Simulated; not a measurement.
Input file:

```yaml
crystal:
  periodic: [false, false, false]
  atoms:
    - {symbol: B, position_ang: [0.000000, 0.000000, 1.536662]}
    - {symbol: Be, position_ang: [0.000000, 0.000000, -1.965338]}
    - {symbol: H, position_ang: [0.000000, 1.003181, 2.198518]}
    - {symbol: H, position_ang: [0.000000, -1.003180, 2.198518]}
    - {symbol: H, position_ang: [0.000000, 0.000000, -3.306567]}
basis:
  gaussian: {orbitals: cc-pVDZ}
correlation: {method: sc_nevpt2, electrons: outside_noble_gas, active_space: {window: {electrons: 6, orbitals: 5}}}
accuracy: high
```

```sh
$ dft run in.yaml --threads 1 --pin off --events-out ev --progress --plain --max-ram 2393MiB
```

The program prints:

```
883 factors; integrals over basis functions are off by at most 6.4e-9 eV
mean field evaluation 1: about -1110.4622 eV, gradient 1.3e1 eV
mean field evaluation 2: about -1110.4789 eV, gradient 1.3e1 eV
mean field evaluation 4: about -1112.0288 eV, gradient 1.8e0 eV
mean field evaluation 8: about -1112.0585 eV, gradient 5.8e-4 eV
mean field -1112.05851703 eV, -40.8673967205 hartree, gradient 5.8e-8 eV, S^2 0.000000; 0 other end points of the search recorded, 0 dependent functions left out; unrestricted orbitals would lower it
reference -1112.05851703 eV, -40.8673967205 hartree; 6, 6 occupied and 37, 37 virtual orbitals, 883 factors
state -1113.78756780 eV, -40.9309381644 hartree
state -1113.78756780 eV, -40.9309381644 hartree; corrected -1116.02558706 eV, -41.0131838550 hartree
Total energy: -1116.02558706 eV, -41.0131838550 hartree
```

Natural occupations: 1.9998 1.9814 1.6805 0.3210 0.0173.

Ran on 1 thread of Arm Neoverse V1, shared host: 1.1 s wall, 0.17 GiB peak host memory.
